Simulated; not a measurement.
# C2H3Si−: structure from calculated spectroscopic constants

These gas-phase data were calculated for one isomer of C2H3Si− at PBE0-D3(BJ)/def2-SVPD (harmonic, unscaled wavenumbers; equilibrium rotational constants with average atomic masses):

- rotational constants: 124.4, 4.964, 4.936 GHz
- all wavenumbers above 1500 cm⁻¹: 3046, 3006, 1897, 1724

Candidates:

(1) `C#C[SiH2-]`, a singlet
(2) `C=C=[SiH-]`, a singlet
(3) `[C-]#C[SiH3]`, a singlet

Which structure fits?

Candidate (2). No mode falls between 3300 and 3560 cm⁻¹, where the ≡C–H stretch of (1) would stand. The band at 3046 cm⁻¹ lies where the C–H stretch is expected; (3) has no mode between 2750 and 3290 cm⁻¹.

The same quantities for all candidates:

```tsv
	rotational constants (GHz)	wavenumbers above 1500 cm⁻¹	E above the lowest, PBE0-D3(BJ)/def2-SVPD (kcal/mol)
(1)	109.8, 4.787, 4.762	3457, 2062, 1956, 1949	0.0
(2)	124.4, 4.964, 4.936	3046, 3006, 1897, 1724	0.3
(3)	88.65, 5.261, 5.261	2140, 2102, 2102, 2045	3.7
```

Each candidate is one conformer. Programs: an electronic-structure code.

Time and hardware: 6 timed runs behind this (inputs of 6 atoms) needed 5.4 to 47 s of wall time each (median 32 s), on one thread of Arm Neoverse V1. The hosts were shared with other jobs. The program was a development build.
